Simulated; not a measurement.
**UCAM-B3LYP/6-31G run of BN (SMILES B#N)**

What is the energy change on altering one bond length of BN at UCAM-B3LYP/6-31G? 

Program for the calculation: unnamed code.

66 further runs of the same task are left out: 66 set aside as unsound or not needed.

### Step 1. Starting point

BN has 2 atoms, charge 0, and is taken as a triplet. SMILES: `B#N`. The shape is that of a GFN2-xTB optimisation.

Bond lengths: B1–N2 1.268 Å.

### Step 2. A single-point energy at UCAM-B3LYP/6-31G

File molecule.yaml:

```yaml
crystal:
  periodic: [false, false, false]
  atoms:
    - {symbol: B, position_ang: [0.000000, 0.000000, 0.000000]}
    - {symbol: N, position_ang: [0.000000, 0.000000, 1.268430]}
basis:
  gaussian:
    orbitals: 6-31G
total_charge: 0
magnetization:
  spin_polarized: true
  initial_magnetization: 2
hamiltonian:
  xc: {name: CAM-B3LYP}
accuracy: high
```

Run with:

```console
$ dft run molecule.yaml --threads 1 --pin off --max-ram 2610MiB --events-out events.jsonl --progress --plain --runs-dir runs
```

Log:

```text
Warning: RAYON_NUM_THREADS=1 ignored (pool sized by the plan → 1); use --threads N
Functional definition: CAM-B3LYP
  name "CAM-B3LYP"
  parameter alpha = 0.19
  parameter beta = 0.46
  parameter omega = 0.33/bohr
  parameter ac = 0.81
  exchange = (1 - alpha - beta)*b88_x + beta*b88_x_sr(omega) + alpha*exact_x + beta*exact_x_lr(omega)
  correlation = (1 - ac)*vwn5_c + ac*lyp_c
417 factors; integrals over basis functions are off by at most 3.1e-9 eV
148 factors; integrals over basis functions are off by at most 1.7e-9 eV
mean field evaluation 1: about -2155.5180 eV, gradient 2.5e1 eV
mean field evaluation 2: about -2146.7935 eV, gradient 4.9e1 eV
mean field evaluation 4: about -2158.8071 eV, gradient 7.1e-1 eV
mean field evaluation 8: about -2158.8384 eV, gradient 4.6e-2 eV
mean field evaluation 16: about -2158.8385 eV, gradient 1.0e-5 eV
mean field -2158.83848605 eV, -79.3358510491 hartree, gradient 9.4e-9 eV, S^2 2.002758; 1 other end points of the search recorded, 0 dependent functions left out
reference -2158.83849722 eV, -79.3358514597 hartree; 7, 5 occupied and 11, 13 virtual orbitals, 417 factors
Total energy: -2158.83849722 eV, -79.3358514597 hartree
```

Run time: 0.4 s. Hardware: 1 thread of AMD EPYC 9R45 (Zen 5), shared host.

### Step 3. The distorted shape, same level

File input.yaml:

```yaml
crystal:
  periodic: [false, false, false]
  atoms:
    - {symbol: B, position_ang: [0.000000, 0.000000, -0.317070]}
    - {symbol: "N", position_ang: [0.000000, 0.000000, 1.268430]}
basis:
  gaussian: {orbitals: 6-31G}
magnetization: {spin_polarized: true, initial_magnetization: 2}
hamiltonian: {xc: {name: CAM-B3LYP}}
accuracy: high
```

Run with:

```console
$ dft run input.yaml --threads 1 --pin off --max-ram 2610MiB --events-out events.jsonl --progress --plain --runs-dir runs
```

Log:

```text
Warning: RAYON_NUM_THREADS=1 ignored (pool sized by the plan → 1); use --threads N
[... 8 set-up lines as earlier in the session ...]
418 factors; integrals over basis functions are off by at most 3.5e-9 eV
155 factors; integrals over basis functions are off by at most 2.1e-9 eV
mean field evaluation 1: about -2154.0708 eV, gradient 2.5e1 eV
mean field evaluation 2: about -2132.2777 eV, gradient 6.7e1 eV
mean field evaluation 4: about -2157.9748 eV, gradient 7.4e-1 eV
mean field evaluation 8: about -2157.9841 eV, gradient 3.2e-2 eV
mean field evaluation 16: about -2157.9842 eV, gradient 2.8e-4 eV
mean field evaluation 32: about -2156.0278 eV, gradient 8.4e0 eV
mean field -2157.98416692 eV, -79.3044554001 hartree, gradient 1.8e-8 eV, S^2 2.015350; 3 other end points of the search recorded, 0 dependent functions left out
reference -2157.98417834 eV, -79.3044558198 hartree; 7, 5 occupied and 11, 13 virtual orbitals, 418 factors
Total energy: -2157.98417834 eV, -79.3044558198 hartree
```

Wall time 0.46 s (1 thread of AMD EPYC 9R45 (Zen 5), shared host).

### Step 4. Summary of results

At UCAM-B3LYP/6-31G:

| quantity | value |
| --- | --- |
| first shape: total energy | -79.33585 Eh |
| first shape: ⟨S²⟩ | 2.003 |
| distorted shape: total energy | -79.30446 Eh |
| distorted shape: ⟨S²⟩ | 2.015 |
| energy change with the B1–N2 bond stretched from 1.268 to 1.585 Å | 0.854 eV |

What this shows: With the B1–N2 bond stretched from 1.268 to 1.585 Å the energy rises by 0.85 eV (82.4 kJ/mol). The first shape isn't relaxed at this level, so the change isn't measured from a minimum.
